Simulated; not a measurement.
Voigt–Reuss–Hill shear modulus (GPa) of solids drawn from the class of oxides, at two levels: LDA (plane waves, PAW), and PBEsol (plane waves, PAW).

```
solid                                       LDA  PBEsol  shift (%)
-----------------------------------------  ----  ------  ---------
B2O3 (P3₁21, No. 152)                      58.5    45.8        -22
MgCO3 (R-3c, No. 167)                      73.0    65.8       -9.9
rock-salt MgO                               136     125       -8.1
antiferromagnetic (type II) rock-salt NiO  76.2    76.3       +0.1
ZnWO4 (P2/c, No. 13)                       63.4    54.4      -14.2
corundum Cr2O3                             87.2    97.0      +11.2
```

The shifts run from -22 % to +11.2 %, with a median of -9.0 %.

Of 6 rows, PBEsol is the larger in 2 and the smaller in 4.

Database compounds that came out metallic weren't drawn.

The program's runs of these crystals have no spin polarisation, but for antiferromagnetic (type II) rock-salt NiO, corundum Cr2O3.

Density-functional runs with spin start from opposed moments for antiferromagnetic (type II) rock-salt NiO, opposed moments for corundum Cr2O3.

Spin–orbit coupling is left out, also for the solids with elements from indium on (ZnWO4); its size isn't shown.

Each level is taken at its own relaxed cell. The program's density-functional and Hartree–Fock values are scalar-relativistic unless marked +SOC, with PAW data made under PBE.
